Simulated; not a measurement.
**Molecular dynamics of C2H4B, charge +1**

input.yaml

```yaml
crystal:
  periodic: [false, false, false]
  atoms:
    - { symbol: B, position_ang: [-0.975032, -0.267563, -0.991219] }
    - { symbol: C, position_ang: [-0.171288, 0.507573, -0.067441] }
    - { symbol: C, position_ang: [0.76027, -0.13051, 0.707602] }
    - { symbol: H, position_ang: [-1.618331, -0.929653, -1.738541] }
    - { symbol: H, position_ang: [-0.30696, 1.598117, 0.011604] }
    - { symbol: H, position_ang: [1.380697, 0.434614, 1.414456] }
    - { symbol: H, position_ang: [0.930636, -1.212568, 0.663539] }
total_charge: 1
magnetization:
  spin_polarized: true
basis:
  gaussian: { orbitals: def2-SVP }
hamiltonian:
  xc: r2scan
  dispersion: d4
md:
  timestep: 0.5
  n_steps: 100
  ensemble: nvt_nose_hoover
  temperature: 2000.0
  initial_velocities: maxwell_boltzmann
  seed: 217163
  nose_hoover: { tau: 100.0, chain_length: 1 }
```

Launched with:

```bash
$ dft run input.yaml --threads 2 --pin off --max-ram 3072MiB --backend cpu --events-out ev --progress --plain --runs-dir out
```

It starts from a relaxed structure.

Output, in part (step lines, the closing report, with atoms numbered from 0):

```
md step     0: t =     0.00 fs  T =  2000.0 K  F+E_penalty+E_count = -2801.18178043 eV  E_kin = 1.292600 eV  conserved = -2799.88918044 eV  (41 SCF iters)
md step    65: t =    32.50 fs  T =  1589.4 K  F+E_penalty+E_count = -2800.88029126 eV  E_kin = 1.027224 eV  conserved = -2799.88783864 eV  (36 SCF iters)
md step    66: t =    33.00 fs  T =  1349.6 K  F+E_penalty+E_count = -2800.72062049 eV  E_kin = 0.872249 eV  conserved = -2799.88464602 eV  (43 SCF iters)
md step    67: t =    33.50 fs  T =  1073.4 K  F+E_penalty+E_count = -2800.53834249 eV  E_kin = 0.693733 eV  conserved = -2799.88213748 eV  (36 SCF iters)
md step    68: t =    34.00 fs  T =   818.1 K  F+E_penalty+E_count = -2800.37073480 eV  E_kin = 0.528743 eV  conserved = -2799.88051059 eV  (37 SCF iters)
md step    69: t =    34.50 fs  T =   622.5 K  F+E_penalty+E_count = -2800.24268147 eV  E_kin = 0.402298 eV  conserved = -2799.87967116 eV  (36 SCF iters)
md step    70: t =    35.00 fs  T =   507.1 K  F+E_penalty+E_count = -2800.16729006 eV  E_kin = 0.327737 eV  conserved = -2799.87945695 eV  (36 SCF iters)
md step    71: t =    35.50 fs  T =   477.7 K  F+E_penalty+E_count = -2800.14798721 eV  E_kin = 0.308716 eV  conserved = -2799.87972349 eV  (36 SCF iters)
[... lines left out ...]
Total energy: -2800.72901442 eV, -102.9248928776 hartree
Atom 0 at    -0.882955    -0.319104    -0.916273 Å, force     0.263475    -0.128661     0.375645 eV/Å
Atom 1 at    -0.169517     0.643039    -0.031159 Å, force    -2.389008    -2.719665    -3.218066 eV/Å
Atom 2 at     0.654830    -0.175450     0.587474 Å, force     2.773658     0.053932     3.202767 eV/Å
Atom 3 at    -1.354893    -1.306212    -1.500387 Å, force     0.464287     0.994742     0.513936 eV/Å
Atom 4 at    -0.214738     1.659715     0.066750 Å, force    -0.211624     3.037489     0.556008 eV/Å
Atom 5 at     1.307365     0.228917     1.415695 Å, force    -0.342471     0.088230    -0.636687 eV/Å
Atom 6 at     0.896142    -1.217851     0.564350 Å, force    -0.558318    -1.326067    -0.793604 eV/Å
Dipole moment:    -0.198629    -0.229675    -0.236499 e Å
```

The steps, from the saved trajectory:

```json
{"time (fs)": "0.0", "T (K)": "2000", "potential energy less start (eV)": "0.000", "conserved less start (meV/atom)": "0.00"}
{"time (fs)": "1.5", "T (K)": "1461", "potential energy less start (eV)": "0.352", "conserved less start (meV/atom)": "0.59"}
{"time (fs)": "3.0", "T (K)": "575", "potential energy less start (eV)": "0.930", "conserved less start (meV/atom)": "1.34"}
{"time (fs)": "4.5", "T (K)": "411", "potential energy less start (eV)": "1.037", "conserved less start (meV/atom)": "1.32"}
{"time (fs)": "6.0", "T (K)": "908", "potential energy less start (eV)": "0.709", "conserved less start (meV/atom)": "0.37"}
{"time (fs)": "7.5", "T (K)": "1038", "potential energy less start (eV)": "0.629", "conserved less start (meV/atom)": "0.88"}
{"time (fs)": "9.0", "T (K)": "1339", "potential energy less start (eV)": "0.435", "conserved less start (meV/atom)": "0.76"}
{"time (fs)": "10.5", "T (K)": "1620", "potential energy less start (eV)": "0.250", "conserved less start (meV/atom)": "0.13"}
{"time (fs)": "12.0", "T (K)": "1041", "potential energy less start (eV)": "0.631", "conserved less start (meV/atom)": "0.93"}
{"time (fs)": "13.5", "T (K)": "470", "potential energy less start (eV)": "1.004", "conserved less start (meV/atom)": "1.37"}
{"time (fs)": "15.0", "T (K)": "540", "potential energy less start (eV)": "0.958", "conserved less start (meV/atom)": "1.16"}
{"time (fs)": "16.5", "T (K)": "956", "potential energy less start (eV)": "0.685", "conserved less start (meV/atom)": "0.48"}
{"time (fs)": "18.0", "T (K)": "923", "potential energy less start (eV)": "0.711", "conserved less start (meV/atom)": "0.79"}
{"time (fs)": "19.5", "T (K)": "1011", "potential energy less start (eV)": "0.659", "conserved less start (meV/atom)": "1.29"}
{"time (fs)": "21.0", "T (K)": "1593", "potential energy less start (eV)": "0.277", "conserved less start (meV/atom)": "0.06"}
{"time (fs)": "22.5", "T (K)": "1325", "potential energy less start (eV)": "0.457", "conserved less start (meV/atom)": "0.60"}
{"time (fs)": "24.0", "T (K)": "672", "potential energy less start (eV)": "0.886", "conserved less start (meV/atom)": "1.19"}
{"time (fs)": "25.5", "T (K)": "491", "potential energy less start (eV)": "1.004", "conserved less start (meV/atom)": "1.31"}
{"time (fs)": "27.0", "T (K)": "929", "potential energy less start (eV)": "0.718", "conserved less start (meV/atom)": "0.59"}
{"time (fs)": "28.5", "T (K)": "1081", "potential energy less start (eV)": "0.619", "conserved less start (meV/atom)": "0.17"}
{"time (fs)": "30.0", "T (K)": "967", "potential energy less start (eV)": "0.706", "conserved less start (meV/atom)": "1.63"}
{"time (fs)": "31.5", "T (K)": "1695", "potential energy less start (eV)": "0.226", "conserved less start (meV/atom)": "-0.40"}
{"time (fs)": "33.0", "T (K)": "1350", "potential energy less start (eV)": "0.461", "conserved less start (meV/atom)": "0.65"}
{"time (fs)": "34.5", "T (K)": "622", "potential energy less start (eV)": "0.939", "conserved less start (meV/atom)": "1.36"}
{"time (fs)": "36.0", "T (K)": "528", "potential energy less start (eV)": "1.001", "conserved less start (meV/atom)": "1.26"}
{"time (fs)": "37.5", "T (K)": "984", "potential energy less start (eV)": "0.706", "conserved less start (meV/atom)": "0.83"}
{"time (fs)": "39.0", "T (K)": "1367", "potential energy less start (eV)": "0.458", "conserved less start (meV/atom)": "0.08"}
{"time (fs)": "40.5", "T (K)": "966", "potential energy less start (eV)": "0.729", "conserved less start (meV/atom)": "1.09"}
{"time (fs)": "42.0", "T (K)": "1146", "potential energy less start (eV)": "0.613", "conserved less start (meV/atom)": "0.62"}
{"time (fs)": "43.5", "T (K)": "1453", "potential energy less start (eV)": "0.416", "conserved less start (meV/atom)": "0.06"}
{"time (fs)": "45.0", "T (K)": "813", "potential energy less start (eV)": "0.842", "conserved less start (meV/atom)": "1.16"}
{"time (fs)": "46.5", "T (K)": "427", "potential energy less start (eV)": "1.096", "conserved less start (meV/atom)": "1.34"}
{"time (fs)": "48.0", "T (K)": "652", "potential energy less start (eV)": "0.951", "conserved less start (meV/atom)": "1.11"}
{"time (fs)": "49.5", "T (K)": "1235", "potential energy less start (eV)": "0.576", "conserved less start (meV/atom)": "0.71"}
```

The run went to its last step. The conserved energy stayed within 1.8 meV per atom of its start (net change 0.29 meV per atom), so the integration is sound. The mean temperature of the second half is 51 % below the set value. A run of 0.05 ps of so small a system gives no equilibrium averages. Limits of this set-up: the dipole of an ion depends on the origin.

The same pairs are bonded in the first frame and the last. Pairs count as bonded within 1.25 times the sum of covalent radii (0.12 Å more for H–H).

Last frame:

```xyz
7
Properties=species:S:1:pos:R:3
B -0.883 -0.319 -0.916
C -0.170 0.643 -0.031
C 0.655 -0.175 0.588
H -1.355 -1.306 -1.500
H -0.215 1.660 0.067
H 1.307 0.229 1.416
H 0.896 -1.218 0.564
```

The run took 5.2 min on 2 threads of Arm Neoverse N1 (shared host), peak memory 0.16 GiB.
